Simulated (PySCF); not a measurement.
Geometries of 2 isomers of C4H3ClO, from PBE0-D3(BJ)/def2-SVP geometry optimisation, gas phase (PySCF 2.14.0). One conformer each, no zero-point energy, no frequencies.

Question: Which is lower in electronic energy at this level?
A.
```xyz
9
angstrom
C     -0.665   -0.205    0.722
C      0.309    0.081   -0.310
C      1.128    0.320   -1.174
C      2.086    0.626   -2.194
O      2.471    1.701   -2.517
Cl     2.683   -0.852   -2.990
H     -1.052    0.722    1.172
H     -1.513   -0.770    0.304
H     -0.213   -0.817    1.518
```
B.
```xyz
9
angstrom
Cl     2.061    0.432    2.024
C      0.893    0.157    0.803
C     -0.208    1.008    0.475
C     -0.848    0.378   -0.550
O     -0.226   -0.775   -0.863
C      0.834   -0.913   -0.042
H     -0.471    1.951    0.945
H     -1.729    0.624   -1.136
H      1.450   -1.798   -0.162
```

Answer: B. That is `Clc1ccoc1` (3-chlorofuran), 23.7 kcal/mol below the other.

```csv
SMILES,atoms numbered as above,E (Eh),relative (kcal/mol),relative (kJ/mol),dipole (D)
Clc1ccoc1,[Cl:1][c:2]1[cH:3][cH:4][o:5][cH:6]1,-688.90377,0.0,0.0,1.08
CC#CC(=O)Cl,[CH3:1][C:2]#[C:3][C:4](=[O:5])[Cl:6],-688.86605,23.7,99.0,4.30
```

As drawn, the lower has an aromatic ring, which the higher lacks; the higher has a C=O bond and a C≡C bond, which the lower lacks.

Time and hardware: of two timed runs behind this (PBE0-D3(BJ)/def2-SVP geometry optimisation; inputs of 9 atoms), the shorter needed 25 s of wall time and the longer 29 s, on one thread of Arm Neoverse V2 (where recorded). Some hosts were shared with other jobs.
